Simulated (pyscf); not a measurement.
`[Cl][V]([Cl])([Cl])[Cl]` [doublet] + `[FH]` → `[F][V]([Cl])([Cl])[Cl]` [doublet] + `[ClH]` (four-centre exchange; doublet surface; Cl–V, F–H broken, F–V, Cl–H formed). Structures and frequencies: ωB97X-D3(BJ)/def2-SVP in PySCF. Energies in kJ/mol from the separated reactants.

```csv
level,barrier,reaction energy
ωB97X-D3(BJ)/def2-TZVP,[?],[?]
r²SCAN/def2-TZVP,35.1,-10.4
B3LYP-D3(BJ)/def2-TZVP,[?],-5.2
M06-2X/def2-TZVP,47.4,-3.6
ωB97M-D3(BJ)/def2-TZVP,53.1,-13.0
HF/def2-TZVP,112.7,-25.8
```

**Question.** Some entries are withheld; supply them.

**Answer.** 
- ωB97X-D3(BJ)/def2-TZVP, barrier: 51.3
- ωB97X-D3(BJ)/def2-TZVP, reaction energy: -3.1
- B3LYP-D3(BJ)/def2-TZVP, barrier: 50.1

The functionals in the table span 18.0 kJ/mol in this barrier, from r²SCAN to ωB97M-D3(BJ). On the reactant side the descent ends in an adduct with a F–V contact, 10.0 kJ/mol under the separated species and 61.3 kJ/mol under the saddle at ωB97X-D3(BJ)/def2-TZVP. What is counted as formed (F–V) is already present as a longer contact in the reactant adduct; forming that adduct is a step of its own. This is the saddle that the search found; another between the same sides may lie lower. Open-shell species with a d-block atom are single-reference here; other states, and whether the spin sits on metal or ligand, were not checked.
